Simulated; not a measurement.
Energy of bcc Hf (high-temperature phase) less that of hcp Hf, by level of theory

No measured value is used here.

```
level (code)     value (meV/atom)
---------------  ----------------
LDA                  145
PBE           (withheld)
PBEsol               166
r²SCAN               208
```

Question: Some entries are withheld; supply them.

Answer: 
- PBE, value (meV/atom): 179

Density-functional levels without +SOC have no spin–orbit coupling. LDA, PBE, PBEsol, r²SCAN: symmetry holds this phase in the static calculation, where it need not be a minimum. LDA, PBE, PBEsol, r²SCAN: the relaxation could not lower the start's symmetry, so the cell can be a saddle point above a distorted one. Each level is taken at its own relaxed cell. The program's density-functional and Hartree–Fock values are scalar-relativistic unless marked +SOC, with PAW data made under PBE.
